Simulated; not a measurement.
C2H6NO, SMILES CCN[O], a rigid scan of one bond length

With the program's Python interface.

Run as a notebook:

```python
import dft as az
import numpy as np
```

```python
GEOMETRY = '''
C    -1.03860   -0.13950    0.07250
C     0.27710    0.64150    0.02850
N     1.44290   -0.24480    0.00110
O     1.44950   -0.90830   -1.18120
H    -1.07300   -0.78740    0.97400
H    -1.89020    0.57170    0.11500
H    -1.14910   -0.76820   -0.83600
H     0.28750    1.30510   -0.86390
H     0.34040    1.28850    0.92950
H     1.35360   -0.95860    0.76050
'''
```

```python
geometry = az.Crystal.molecule()
for line in GEOMETRY.strip().splitlines():
    symbol, *xyz = line.split()
    geometry = geometry.atom(symbol, [float(v) for v in xyz])
```

```python
symbols = [site.symbol for site in geometry.cartesian_sites]
start = np.array([site.position_ang for site in geometry.cartesian_sites])
axis = (start[8] - start[1]) / np.linalg.norm(start[8] - start[1])
moving = [8]
lengths, energies = [0.978, 1.022, 1.067, 1.111, 1.155, 1.2, 1.244, 1.311], []
for length in lengths:
    xyz = start.copy()
    xyz[moving] += (length - np.linalg.norm(start[8] - start[1])) * axis
    point = az.Crystal.molecule()
    for symbol, place in zip(symbols, xyz):
        point = point.atom(symbol, place.tolist())
    base = (
        point.calculation()
        .basis(gaussian='def2-SVP')  # the orbital basis, by name
        .functional('r2scan0')
        .spin('collinear', total=1)
    )
    summary = base.run(threads=1, pin='off').report
    energies.append(summary['free_energy_ev'])
    print(f'r = {length:6.3f} A  E = {energies[-1]:.5f} eV  <S^2> = {abs(summary["mean_field"]["state"]["spin_squared"]):.3f}')

# quartic fit about the minimum
fit = np.polynomial.Polynomial.fit(lengths, np.array(energies) - min(energies), 4).convert()
roots = [r.real for r in fit.deriv().roots() if abs(r.imag) < 1e-9 and fit.deriv(2)(r.real) > 0]
r_e = min(roots, key=lambda r: abs(r - lengths[int(np.argmin(energies))]))
print(f'minimum of the fit at {r_e:.4f} A, force constant {fit.deriv(2)(r_e):.2f} eV/A^2')
```

    r =  0.978 A  E = -5697.74003 eV  <S^2> = 0.755
    r =  1.022 A  E = -5697.93782 eV  <S^2> = 0.755
    r =  1.067 A  E = -5698.03568 eV  <S^2> = 0.755
    r =  1.111 A  E = -5698.05184 eV  <S^2> = 0.755
    r =  1.155 A  E = -5698.00715 eV  <S^2> = 0.755
    r =  1.200 A  E = -5697.91311 eV  <S^2> = 0.755
    r =  1.244 A  E = -5697.78524 eV  <S^2> = 0.755
    r =  1.311 A  E = -5697.54183 eV  <S^2> = 0.755
    minimum of the fit at 1.0991 A, force constant 33.78 eV/A^2

Caveats:
- Total energies depend on the basis set; only differences at equal settings carry meaning.
- The rest of the molecule is held rigid at a force-field or estimated start geometry, and the basis set is modest; single-reference methods fail as a bond breaks.
- The species is open-shell (spin multiplicity 2).
- Wall time of the script: 71 s on 1 thread of Arm Neoverse V2, on a shared host, peak memory 0.3 GiB.

(Lines on the test bed's own set-up are left out of the output.)
